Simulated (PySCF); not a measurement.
C₃H₅ (SMILES [CH-]1CC1), charge -1, singlet, at a GFN2-xTB geometry (in this run its highest filled SCF level lies above zero, so its values depend strongly on the basis, on diffuse functions most of all). Base run: BLYP/def2-SVP in PySCF.

Geometry (Å):
```xyz
8

C     -0.0108     0.9602     0.0934
C      0.7558    -0.3445     0.0266
C     -0.7483    -0.3609     0.0218
H     -0.0126     1.4318    -0.9420
H      1.2554    -0.7436    -0.8763
H      1.2617    -0.7094     0.9296
H     -1.2518    -0.7368     0.9216
H     -1.2333    -0.7707    -0.8842
```
Charge -1, spin multiplicity 1.
All else is at PySCF's defaults.
Base energy -117.04193 Eh.

Each row names what was changed in the base input (with any setting that the change needs).

```csv
change,ΔE vs base (eV),<S^2>,SCF cycles
base,0.00,0.000,10
charge = -2; multiplicity = 2,8.84,0.752,14
charge = 0; multiplicity = 2,0.10,0.752,10
charge = -1; multiplicity = 5; reference = restricted open-shell,11.11,6.000,16
charge = -2; multiplicity = 2; reference = restricted open-shell,8.85,0.750,15
charge = 1; multiplicity = 1,9.54,0.000,10
charge = -1; multiplicity = 5,11.07,6.003,11
charge = 0; multiplicity = 4,8.04,3.753,12
charge = -1; multiplicity = 3; reference = restricted open-shell,3.59,2.000,12
reference = unrestricted,0.00,0.000,10
charge = -1; multiplicity = 3,3.57,2.002,11
```

Open shells are given as the SCF converged; they aren't shown to be the lowest states, and a large step between rows can be another state.

All states are at the same geometry, so the differences are vertical. Another spin state of an ion may lie lower. Anions depend strongly on diffuse functions, and one that lies above the neutral species isn't bound at this level. A row whose <S^2> is well above S(S+1) is a mixture of spin states.
